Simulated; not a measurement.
Method: the program with frozen-core CCSD(T)/cc-pVTZ // PBE0-D3(BJ)/def2-TZVP.

Input:
```yaml
crystal:
  periodic: [false, false, false]
  atoms:
    - { symbol: C, position_ang: [1.939537, 0.153729, 0.114107] }
    - { symbol: C, position_ang: [0.48159, 0.177554, 0.420699] }
    - { symbol: C, position_ang: [-0.481592, -0.177554, -0.420699] }
    - { symbol: C, position_ang: [-1.939536, -0.153728, -0.114106] }
    - { symbol: H, position_ang: [2.126165, -0.196712, -0.903056] }
    - { symbol: H, position_ang: [2.479456, -0.502329, 0.804546] }
    - { symbol: H, position_ang: [2.383065, 1.149295, 0.21783] }
    - { symbol: H, position_ang: [0.20093, 0.515458, 1.418015] }
    - { symbol: H, position_ang: [-0.200932, -0.515458, -1.418016] }
    - { symbol: H, position_ang: [-2.126166, 0.196715, 0.903056] }
    - { symbol: H, position_ang: [-2.383063, -1.149296, -0.217828] }
    - { symbol: H, position_ang: [-2.479455, 0.502327, -0.804548] }
basis:
  gaussian: { orbitals: cc-pVTZ }
correlation:
  method: ccsd_t
```

Output:

```
Functional definition: HF
1297 factors; integrals over basis functions are off by at most 8.7e-4 eV
mean field evaluation 1: about -4246.3732 eV, gradient 3.3e1 eV
mean field evaluation 2: about -4246.3733 eV, gradient 3.3e1 eV
mean field evaluation 4: about -4249.4994 eV, gradient 3.2e0 eV
mean field evaluation 8: about -4249.5384 eV, gradient 1.5e-1 eV
mean field evaluation 16: about -4249.5406 eV, gradient 4.2e-1 eV
mean field -4249.53845556 eV, -156.1676578011 hartree, gradient 2.5e-6 eV, S^2 0.000000; 0 other end points of the search recorded, 0 dependent functions left out
4 core orbitals not correlated
reference -4249.53845556 eV, -156.1676578011 hartree; 12, 12 occupied and 216, 216 virtual orbitals, 1297 factors
second order -18.61214225 eV of doubles, -0.00000000 eV of singles
cycle   1  -19.24641502 eV  change   -6.3e-1 eV  update   8.5e-2
cycle   2  -19.72017708 eV  change   -4.7e-1 eV  update   2.6e-2
cycle   3  -19.79835532 eV  change   -7.8e-2 eV  update   1.1e-2
cycle   4  -19.79630023 eV  change    2.1e-3 eV  update   2.8e-3
cycle   5  -19.79703369 eV  change   -7.3e-4 eV  update   9.2e-4
cycle   6  -19.79710369 eV  change   -7.0e-5 eV  update   2.3e-4
cycle   7  -19.79706960 eV  change    3.4e-5 eV  update   5.5e-5
cycle   8  -19.79708130 eV  change   -1.2e-5 eV  update   1.7e-5
perturbative correction -0.81800060 eV, -0.0300609676 hartree
Total energy: -4270.15353746 eV, -156.9252480876 hartree
```

Cost: around 40 core-seconds (rough).
